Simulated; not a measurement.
Input file:

```yaml
crystal:
  periodic: [false, false, false]
  atoms:
    - {symbol: Li, position_ang: [1.716191, 0.000000, 1.334836]}
    - {symbol: Mg, position_ang: [-0.526490, 0.000000, -0.324660]}
    - {symbol: H, position_ang: [0.877286, 0.000000, -1.363399]}
basis:
  gaussian: {orbitals: def2-SVP}
correlation: {method: fci, electrons: outside_noble_gas}
scf: {lower_state_search: full}
output: {forces: true}
```

```sh
$ dft run in.yaml --threads 1 --pin off --events-out ev --progress --plain --max-ram 2393MiB
```

The program prints:

```
565 factors; integrals over basis functions are off by at most 2.2e-7 eV
mean field evaluation 1: about -5645.5316 eV, gradient 7.1e0 eV
mean field evaluation 2: about -5645.5440 eV, gradient 7.2e0 eV
mean field evaluation 4: about -5646.0066 eV, gradient 4.8e-1 eV
mean field evaluation 8: about -5646.0108 eV, gradient 9.0e-4 eV
mean field -5646.01084548 eV, -207.4870715677 hartree, gradient 4.4e-6 eV, S^2 0.000000; 0 other end points of the search recorded, 0 dependent functions left out; unrestricted orbitals would lower it
mean field evaluation 16: about -5646.3976 eV, gradient 2.8e-1 eV
6 core orbitals not correlated: weight in the atoms' cores, before any rotation towards them, 1.000 or more for the frozen orbitals, at most 0.000 for the correlated occupied ones
reference -5646.01084548 eV, -207.4870715677 hartree; 2, 2 occupied and 24, 24 virtual orbitals, 565 factors
state -5647.84743849 eV, -207.5545651161 hartree
the calculation of the forces begins
Total energy: -5647.84743849 eV, -207.5545651161 hartree
Atom 0 at     1.716191     0.000000     1.334836 Å, force    -0.169206     0.000000    -0.158682 eV/Å
Atom 1 at    -0.526490     0.000000    -0.324660 Å, force    -0.310569    -0.000000     0.460214 eV/Å
Atom 2 at     0.877286     0.000000    -1.363399 Å, force     0.479775     0.000000    -0.301533 eV/Å
Dipole moment:     0.934194    -0.000000     0.372115 e Å
```

Forces (eV/Å):
```
Li  -0.169  0.000 -0.159
Mg  -0.311  0.000  0.460
H    0.480  0.000 -0.302
```

Ran on 1 thread of Arm Neoverse V1, shared host: 1.2 s wall, 0.08 GiB peak host memory.
